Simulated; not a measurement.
Input (RPA@PBE/cc-pVTZ):

Input:
```yaml
crystal:
  periodic: [false, false, false]
  atoms:
    - {symbol: C, position_ang: [0.76197714, 0.16421155, 0.12929809]}
    - {symbol: C, position_ang: [-0.50086338, -0.15732525, -0.14166660]}
    - {symbol: H, position_ang: [-1.56668253, -0.04131782, 0.07421100]}
basis:
  gaussian:
    orbitals: cc-pVTZ
hamiltonian:
  xc: pbe
total_charge: 1
magnetization: {spin_polarized: false}
correlation: {method: rpa, electrons: outside_noble_gas}
```

From its output:

```
mean field evaluation 1: about -2054.8435 eV, gradient 7.6e1 eV
mean field evaluation 2: about -2054.8398 eV, gradient 7.6e1 eV
mean field evaluation 4: about -2065.8121 eV, gradient 3.6e1 eV
mean field evaluation 8: about -2066.0973 eV, gradient 3.2e1 eV
mean field evaluation 16: about -2069.4167 eV, gradient 4.4e0 eV
mean field evaluation 32: about -2069.2258 eV, gradient 9.6e0 eV
mean field evaluation 64: about -2069.5011 eV, gradient 1.6e-1 eV
mean field evaluation 96: about -2024.6254 eV, gradient 3.6e1 eV
mean field -2069.50698483 eV, -76.0529789303 hartree, gradient 5.3e-6 eV, S^2 0.000000; 8 other end points of the search recorded, 0 dependent functions left out; unrestricted orbitals would lower it
mean field evaluation 128: about -2062.0098 eV, gradient 1.8e0 eV
unrestricted determinant -2062.10115121 eV, -75.7808195646 hartree, S^2 1.2497
2 core orbitals not correlated
reference -2059.31822390 eV, -75.6785488724 hartree; 4, 4 occupied and 68, 68 virtual orbitals, 431 factors
Unfinished report: …
Error: the energy between an occupied orbital and the lowest state that it is excited into in its spin channel is -0.4150 eV and must be positive: a state without a gap has no random-phase energy
```

The run crashed.
